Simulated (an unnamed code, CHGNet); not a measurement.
For TlInTe2 (I4/mcm, No. 140), the machine-learned potential CHGNet 0.3.0 (trained on PBE and PBE+U data) gives:

equilibrium lattice constant a: 8.601 Å
lattice parameter c: 7.788 Å

### Question
What does r²SCAN+rVV10 (unnamed code, PAW) give for the same quantities?

### Answer

- lattice constant a: 8.523 Å (drops by 0.9 %)
- lattice parameter c: 7.221 Å (falls by 7.3 %)

Changes are worked out from the printed values.

Unless a cell is named, each level is at its own relaxed cell (CHGNet 0.3.0 36.01, r²SCAN+rVV10 32.78 Å³/atom).

Levels without +SOC leave out spin–orbit coupling, which shifts energies and cells of such heavy elements.

The unnamed code's density-functional and Hartree–Fock values are scalar-relativistic unless marked +SOC, with PAW data made under PBE.
